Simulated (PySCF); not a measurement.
# One shape, several levels: [NO2]+ (SMILES O=[N+]=O)

Wanted: a comparison of 6 runs (HF/3-21G, B3LYP/6-31G*, B2PLYP/def2-TZVPPD, SVWN5/def2-TZVPPD, revPBE/def2-TZVPPD, CCSD(T)/def2-TZVPPD) of [NO2]+. Input form: a Python script.

Program for the calculation: PySCF 2.14.0.

3 further runs of the same task are left out: 3 set aside as unsound or not needed. Runs told in other sessions of the task aren't counted.

### Step 1. Starting point

The species is [NO2]+ (3 atoms), meant as a singlet with charge +1. As SMILES, `O=[N+]=O`. One bond was lengthened or shortened from a relaxed shape.

Bond lengths: O1–N2 1.636 Å, N2–O3 1.091 Å. Angles: O1–N2–O3 180.0°.

### Step 2. A single-point energy at HF/3-21G (run 1)

mol.xyz reads:

```xyz
3

O     -0.844774     1.366756    -0.308992
N     -0.000010    -0.000010     0.000000
O      0.563210    -0.911180     0.206000
```

run.py reads:

```python
from pyscf import gto

mol = gto.M(
    atom='mol.xyz',
    charge=1,
    verbose=3,
    spin=0,
    basis='3-21g',
    max_memory=1860,
)

myscf = mol.RHF()
myscf.conv_tol = 1e-10
myscf.kernel()
if not myscf.converged:
    myscf = myscf.newton().run(myscf.mo_coeff, myscf.mo_occ)

etot = myscf.e_tot
print('E(%s) = %.9f' % ('HF', etot))
```

Command:

```sh
OMP_NUM_THREADS=1 python run.py
```

Output:

```text
converged SCF energy = -202.394789413791
E(HF) = -202.394789414
```

Run time: 0.8 s. Hardware: 1 thread of Arm Neoverse V1, shared host; peak memory 0.12 GiB.

### Step 3. The energy at B3LYP/6-31G(d) (spherical functions) (run 2)

job.py reads:

```python
from pyscf import gto, dft

mol = gto.M(
    atom=[
    ('O', (-0.844774, 1.366756, -0.308992)),
    ('N', (-0.000010, -0.000010, -0.000000)),
    ('O', (0.563210, -0.911180, 0.206000)),
],
    charge=1,
    basis='6-31g*',
    max_memory=1860,
    verbose=3,
)

mf = dft.RKS(mol, xc='b3lyp')
mf.conv_tol = 1e-10
mf.grids.level = 5
mf.kernel()
if not mf.converged:
    mf = mf.newton().run(mf.mo_coeff, mf.mo_occ)

e_final = mf.e_tot
print('Final energy', e_final)
```

Command:

```sh
OMP_NUM_THREADS=1 python job.py
```

Output:

```text
converged SCF energy = -204.557691291139
Final energy -204.55769129113932
```

It took 4.8 s on 1 thread of Arm Neoverse V1, shared host; peak memory 0.24 GiB.

Runs 3 to 4 aren't shown in full; the table further down has their settings and results.

### Step 4. The energy at revPBE/def2-TZVPPD (run 5)

calc.py reads:

```python
from pyscf import gto, dft

system = gto.Mole()
system.atom = 'O -0.844774 1.366756 -0.308992; N -0.000010 -0.000010 -0.000000; O 0.563210 -0.911180 0.206000'
system.verbose = 4
system.charge = 1
system.basis = 'def2-tzvppd'
system.max_memory = 1860
system.build()

mf = dft.RKS(system, xc='revpbe')
mf.conv_tol = 1e-10
mf.grids.level = 5
mf.kernel()
if not mf.converged:
    mf = mf.newton().run(mf.mo_coeff, mf.mo_occ)

etot = mf.e_tot
print(f'total energy: {etot:.8f} hartree')
```

Command:

```sh
OMP_NUM_THREADS=1 python calc.py
```

Output:

```text
PySCF version 2.14.0

[INPUT] num. atoms = 3
[INPUT] num. electrons = 22
[INPUT] charge = 1
[INPUT] spin (= nelec alpha-beta = 2S) = 0
[INPUT] symmetry False subgroup None
[INPUT] Mole.unit = angstrom
[INPUT] Symbol           X                Y                Z      unit          X                Y                Z       unit  Magmom
[INPUT]  1 O     -0.844774000000   1.366756000000  -0.308992000000 AA   -1.596391497153   2.582794519106  -0.583910254682 Bohr   0.0
[INPUT]  2 N     -0.000010000000  -0.000010000000   0.000000000000 AA   -0.000018897261  -0.000018897261   0.000000000000 Bohr   0.0
[INPUT]  3 O      0.563210000000  -0.911180000000   0.206000000000 AA    1.064312650616  -1.721880650181   0.389283581660 Bohr   0.0

[... 68 lines left out ...]
converged SCF energy = -204.637395692386
total energy: -204.63739569 hartree
```

Wall time 14 s (1 thread of Arm Neoverse V1, shared host); peak memory 0.61 GiB.

### Step 5. A single-point energy at CCSD(T)/def2-TZVPPD (run 6)

calc.py reads:

```python
from pyscf import gto, scf, cc

system = gto.M(
    atom='O -0.844774 1.366756 -0.308992; N -0.000010 -0.000010 -0.000000; O 0.563210 -0.911180 0.206000',
    max_memory=1860,
    basis='def2-tzvppd',
    charge=1,
    verbose=3,
)

mf = scf.RHF(system)
mf.conv_tol = 1e-10
mf.kernel()
if not mf.converged:
    mf = mf.newton().run(mf.mo_coeff, mf.mo_occ)

mycc = cc.CCSD(mf, frozen=3)
mycc.kernel()
e_t = mycc.ccsd_t()
energy = mycc.e_tot + e_t
print('E = %.10f Eh' % energy)
```

Command:

```sh
OMP_NUM_THREADS=1 python calc.py
```

Output:

```text
converged SCF energy = -203.639829378471
E(CCSD) = -204.2792083620656  E_corr = -0.6393789835949415
CCSD(T) correction = -0.0413584478856486
E = -204.3205668100 Eh
```

Wall time 78 s (1 thread of Arm Neoverse V1, shared host); peak memory 1.7 GiB.

### Step 6. Overview of the runs

```tsv
run	level	integration grid	frozen core orbitals	energy (Eh)	HOMO energy (eV)	LUMO energy (eV)	HOMO–LUMO gap (eV)	wall time
1	HF/3-21G	–	–	-202.394789	-22.57	-8.90	13.67	0.8 s
2	B3LYP/6-31G* (spherical functions)	5	–	-204.557691	-18.36	-13.40	4.96	4.8 s
3	B2PLYP/def2-TZVPPD	5	3	-204.533200	-20.07	-11.21	8.86	15 s
4	SVWN5/def2-TZVPPD	5	–	-203.181617	-17.33	-15.21	2.13	9.9 s
5	revPBE/def2-TZVPPD	5	–	-204.637396	-17.03	-14.72	2.30	14 s
6	CCSD(T)/def2-TZVPPD	–	3	-204.320567	-22.79	-8.09	14.70	78 s
```

### Step 7. Summary of results

| quantity | value |
| --- | --- |
| run 6: total energy | -204.32057 Eh |
| run 6: HOMO energy (Hartree–Fock orbitals) | -22.79 eV |
| run 6: LUMO energy (Hartree–Fock orbitals) | -8.09 eV |
| run 6: HOMO–LUMO gap (Hartree–Fock orbitals) | 14.70 eV |
| run 6: correlation energy (3 core orbitals frozen) | -680.7 mEh |
| run 6: (T) correction | -41.36 mEh |
| run 6: T1 diagnostic | 0.050 |

What this shows: Over runs 1, 2, 3, 4, 5 the HOMO–LUMO gap runs from 2.13 eV (SVWN5/def2-TZVPPD) to 13.67 eV (HF/3-21G). The two ends differ in method and basis. Totals of different functionals can't be ranked against each other. In run 6 the T1 diagnostic is large, so a single reference may not serve. All runs together took 2 min, the longest 78 s.
